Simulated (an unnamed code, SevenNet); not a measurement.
## How the equilibrium volume per atom of 2H WSe₂ moves with the method

No measured value is used here.

```
level (code)              value (Å³/atom)
------------------------  ---------------
SevenNet-l3i5 (SevenNet)            23.79
LDA (unnamed code)                        19.54
PBE (unnamed code)                   (withheld)
PBEsol (unnamed code)                     20.42
PBE-D3(BJ) (unnamed code)            (withheld)
PBE-D4 (unnamed code)                     19.91
rVV10 (unnamed code)                      21.37
r²SCAN (unnamed code)                (withheld)
r²SCAN-D4 (unnamed code)                  20.82
r²SCAN+rVV10 (unnamed code)               20.66
HSE06 (unnamed code)                      22.90
```

### Question
Complete the blanks.

### Answer

- PBE (unnamed code), value (Å³/atom): 24.35
- PBE-D3(BJ) (unnamed code), value (Å³/atom): 19.84
- r²SCAN (unnamed code), value (Å³/atom): 21.76

Density-functional levels without +SOC have no spin–orbit coupling. LDA, PBE, PBEsol, r²SCAN, HSE06: the cell comes from a level without a dispersion term, which matters for the spacing of layers, chains or molecules. Cutoffs and k meshes differ between the levels. The unnamed code's density-functional and Hartree–Fock values are scalar-relativistic unless marked +SOC, with PAW data made under PBE.

Machine-learned potentials (SevenNet-l3i5) are trained on DFT data, which may include these solids.
